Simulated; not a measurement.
dimethylacetylene (C4H6), singlet, geometry from GFN2-xTB. Base run: B3LYP/6-31G.

The program was given this input:
Input:
```yaml
crystal:
  periodic: [false, false, false]
  atoms:
    - {symbol: C, position_ang: [0.00350171, 0.00681221, 2.04717461]}
    - {symbol: C, position_ang: [0.00102454, 0.00199315, 0.59897157]}
    - {symbol: C, position_ang: [-0.00102454, -0.00199315, -0.59897157]}
    - {symbol: C, position_ang: [-0.00350171, -0.00681221, -2.04717461]}
    - {symbol: H, position_ang: [-0.01660974, 1.03166869, 2.41791685]}
    - {symbol: H, position_ang: [-0.87195983, -0.52171478, 2.42454899]}
    - {symbol: H, position_ang: [0.90099445, -0.48578258, 2.42139677]}
    - {symbol: H, position_ang: [-0.02489300, 1.01555447, -2.42465823]}
    - {symbol: H, position_ang: [0.89271120, -0.50189680, -2.42117830]}
    - {symbol: H, position_ang: [-0.88024308, -0.53782899, -2.41802609]}
basis:
  gaussian:
    orbitals: 6-31G
hamiltonian:
  xc: b3lyp
```

Variants of this job, named by their change:

```
change                                                            ΔE vs base (kcal/mol)  <S^2>
----------------------------------------------------------------  ---------------------  -----
base                                                                              0.000  0.000
charge = -1; multiplicity = 2; reference = restricted open-shell                  100.9  0.750
charge = 1; multiplicity = 2                                                      215.9  0.751
charge = -1; multiplicity = 2                                                     100.6  0.752
charge = 1; multiplicity = 4; reference = restricted open-shell                       …      …
reference = unrestricted                                                          0.000  0.000
charge = 1; multiplicity = 4                                                          …      …
charge = 2; multiplicity = 1                                                      619.5  0.000
charge = 1; multiplicity = 2; reference = restricted open-shell                   216.1  0.750
charge = 0; multiplicity = 3                                                      139.0  2.005
charge = 0; multiplicity = 5                                                          …      …
```

Q: Complete the blanks.

A: 
- charge = 1; multiplicity = 4; reference = restricted open-shell, ΔE vs base (kcal/mol): 357.7
- charge = 1; multiplicity = 4; reference = restricted open-shell, <S^2>: 3.750
- charge = 1; multiplicity = 4, ΔE vs base (kcal/mol): 355.6
- charge = 1; multiplicity = 4, <S^2>: 3.760
- charge = 0; multiplicity = 5, ΔE vs base (kcal/mol): 271.4
- charge = 0; multiplicity = 5, <S^2>: 6.018

All states are at the same geometry, so the differences are vertical. Another spin state of an ion may lie lower. Anions depend strongly on diffuse functions, and one that lies above the neutral species isn't bound at this level. A row whose <S^2> is well above S(S+1) is a mixture of spin states.
